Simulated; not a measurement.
We consider fcc Au, described by LC-ωPBE (plane waves, PAW).

Input:

Input:
```yaml
crystal:
  lattice:
    - [0.0, 2.0444042181, 2.0444042181]
    - [2.0444042181, 0.0, 2.0444042181]
    - [2.0444042181, 2.0444042181, 0.0]
  atoms:
    - { symbol: Au, position: [0.0, 0.0, 0.0] }
basis:
  ecutwfc: 460
  ecutrho_ratio: 4
  xc_grid: 2
kpoints:
  mp_grid: { grid: [14, 14, 14] }
hamiltonian:
  xc: lc_wpbe
  dispersion: none
  pseudopotentials: { kind: paw }
scf:
  occupations: { method: fermi_dirac, width: 0.05 }
  convergence: { dr2_threshold: 0.0000000001 }
output:
  forces: false
  stress: true
  eigenvalues: true
```

From the output:

```
WARN output.stress: scf.exx.energy_threshold = 1e-6 eV is looser than the 1e-8 eV advised for a stress under a hybrid functional (1e-8 eV for each atom of the …
Crystal: 1 atoms, lattice volume = 17.090 Å³
Basis set: ecut = 460 eV, 387 PW (Γ), exchange–correlation on 48×48×48 points (8 copies of the dense FFT grid, shifted against one another)
Bands: 14, of which v1, the nominal top of the filled ones, is band 10 counted from 1 (9 counted from 0)
Symmetry: 48 space group operations
Space group: Fm-3m (ITA 225), of the structure as read, at distance tolerance 2.6e-5 Å
k-points: 104 of 2744
SCF iter   1: F=—  HF=-13149.305485 eV  |F-HF|=—  |Δ(HF+E_count)|=         —  Δρ=1.50e-3  dr2=6.28e-5
SCF iter   2: F=—  HF=-13149.305756 eV  |F-HF|=—  |Δ(HF+E_count)|=   2.71e-4  Δρ=7.63e-4  dr2=1.34e-5
  ...
SCF 1 converged in 6 iterations: F = -13149.305827 eV  dr2 = 3.38e-12
Crystal: 1 atoms, lattice volume = 17.090 Å³
Initial density: handed on by an earlier stage of this run
Functional: x = pbe(κ = 0.804, μ = 0.2195149727645171) + 1 (exact − pbe) at long range (ω = 0.7558904498503081 Å⁻¹), c = pbe(β = 0.06672455060314922)
SCF 2 converged in 6 iterations: F = -13138.751849 eV  dr2 = 8.79e-12
Crystal: 1 atoms, lattice volume = 17.090 Å³
SCF 3 converged in 5 iterations: F = -13138.779458 eV  dr2 = 1.68e-11
Crystal: 1 atoms, lattice volume = 17.090 Å³
SCF 4 converged in 4 iterations: F = -13138.781630 eV  dr2 = 9.13e-12
Crystal: 1 atoms, lattice volume = 17.090 Å³
Crystal: 1 atoms, lattice volume = 17.090 Å³
SCF 6 converged in 4 iterations: F = -13138.780134 eV  dr2 = 1.01e-11
Crystal: 1 atoms, lattice volume = 17.090 Å³
SCF 7 converged in 4 iterations: F = -13138.781869 eV  dr2 = 1.13e-12
Crystal: 1 atoms, lattice volume = 17.090 Å³
Crystal: 1 atoms, lattice volume = 17.090 Å³
SCF iter   4: F=—  HF=-13138.781869 eV  |F-HF|=—  |Δ(HF+E_count)|=  5.46e-11  Δρ=2.56e-8  dr2=1.68e-10
SCF iter   5: F=-13138.781869 eV  HF=-13138.781869 eV  |F-HF|=3.64e-12  |Δ(HF+E_count)|=  4.60e-10  Δρ=3.88e-7  dr2=4.46e-11
SCF 9 converged in 5 iterations: F = -13138.781869 eV  dr2 = 4.46e-11
Free energy (F): -13138.781869 eV
Internal energy: -13138.781769 eV  (E = F + TS)
E sigma→0 (E₀):  -13138.781819 eV
Fermi energy:    19.742616 eV
--- Stress (GPa, compression-positive) ---
       -0.004093       0.000000      -0.000000
        0.000000      -0.004093       0.000000
       -0.000000      -0.000000      -0.004093
  P = ⅓ Tr σ = -0.0041 GPa (-0.041 kbar)
```

The PAW data were made under PBE. LC-ωPBE keeps full, unscreened exact exchange at long range, which a metal's electrons would screen, so gold lies outside the functional's usual domain.

Note: the run warned that the count of filled bands differs between k points.
